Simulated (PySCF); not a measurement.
A mixed set of molecules.

All values: CAM-B3LYP/def2-SVPD (PySCF) at GFN2-xTB geometries, gas phase, one conformer each. Core orbitals are frozen in the response; Δα² is half the sum of the squared differences of the principal polarisabilities. Dipoles and anisotropies that the point group forbids are given as zero.

Task: Rank by polarisability anisotropy Δα, lowest first.
A. vinylacetylene, `C#CC=C`
B. `[CH:1]#[C:2][C:3](=[O:4])/[C:5]([Cl:6])=[CH:7]/[SiH2:8][CH3:9]` with C2–C3–C5–Cl6 -3°, C5–C7–Si8–C9 -73°
C. cyclobutadiene (`C1=CC=C1`)
D. `[CH3:1][C:2](=[O:3])[C:4]1=[CH:5][CH:6]=[C:7]([Cl:8])[SiH2:9]1` with C1–C2–C4–C5 0°

Result: C (2.63 Å³), A (5.92 Å³), B (9.64 Å³), D (10.89 Å³).

Task: Rank by HOMO–LUMO gap, lowest first.
A. `N#CCC(=O)O[SiH3]`
B. `C#CC(=O)/C(Cl)=C/[SiH2]C`
C. `C1=CC=C1`
D. `C=C[Si](C)(C)C`
E. `C#CC=C`
F. `ClC1=CC=C([SiH2]1)C(=O)C`

Result: C (6.42 eV), F (6.58 eV), B (7.40 eV), E (8.61 eV), D (9.96 eV), A (10.61 eV).

All values together:

```json
{"SMILES": "CC(=O)C1=CC=C(Cl)[SiH2]1", "formula": "C6H7ClOSi", "μ (D)": "3.09", "HOMO (eV)": "-8.14", "LUMO (eV)": "-1.56", "α (Å³)": "17.07", "Δα (Å³)": "10.89", "electrons": "82", "α per electron (Å³)": "0.208"}
{"SMILES": "C=C[Si](C)(C)C", "formula": "C5H12Si", "μ (D)": "0.10", "HOMO (eV)": "-8.98", "LUMO (eV)": "0.98", "α (Å³)": "12.92", "Δα (Å³)": "2.67", "electrons": "56", "α per electron (Å³)": "0.231"}
{"SMILES": "N#CCC(=O)O[SiH3]", "formula": "C3H5NO2Si", "μ (D)": "3.08", "HOMO (eV)": "-10.27", "LUMO (eV)": "0.34", "α (Å³)": "10.16", "Δα (Å³)": "2.60", "electrons": "60", "α per electron (Å³)": "0.169"}
{"SMILES": "C#CC(=O)/C(Cl)=C/[SiH2]C", "formula": "C6H7ClOSi", "μ (D)": "2.14", "HOMO (eV)": "-9.16", "LUMO (eV)": "-1.76", "α (Å³)": "16.90", "Δα (Å³)": "9.64", "electrons": "82", "α per electron (Å³)": "0.206"}
{"SMILES": "C#CC=C", "formula": "C4H4", "μ (D)": "0.44", "HOMO (eV)": "-8.48", "LUMO (eV)": "0.13", "α (Å³)": "7.20", "Δα (Å³)": "5.92", "electrons": "28", "α per electron (Å³)": "0.257"}
{"SMILES": "C1=CC=C1", "formula": "C4H4", "μ (D)": "0.00", "HOMO (eV)": "-6.88", "LUMO (eV)": "-0.46", "α (Å³)": "6.18", "Δα (Å³)": "2.63", "electrons": "28", "α per electron (Å³)": "0.221"}
```

Conformers: `[CH3:1][C:2](=[O:3])[C:4]1=[CH:5][CH:6]=[C:7]([Cl:8])[SiH2:9]1` with C1–C2–C4–C5 0°; `[N:1]#[C:2][CH2:3][C:4](=[O:5])[O:6][SiH3:7]` with C2–C3–C4–O5 -126°, C3–C4–O6–Si7 -178°; `[CH:1]#[C:2][C:3](=[O:4])/[C:5]([Cl:6])=[CH:7]/[SiH2:8][CH3:9]` with C2–C3–C5–Cl6 -3°, C5–C7–Si8–C9 -73°.

Task: How closely does the mean polarisability follow the number of electrons in this set?

Result: The correlation coefficient is 0.96; α per electron runs from 0.169 to 0.257 Å³.

Cost: 6 timed runs behind this (TDDFT CAM-B3LYP/def2-SVPD; inputs of 8 to 18 atoms) took 5.8 s to 2.5 min of wall time each (median 53 s), on one thread of Arm Neoverse N1 or Intel Xeon Platinum 8259CL (where recorded). Some hosts were shared with other jobs, which can slow a run.
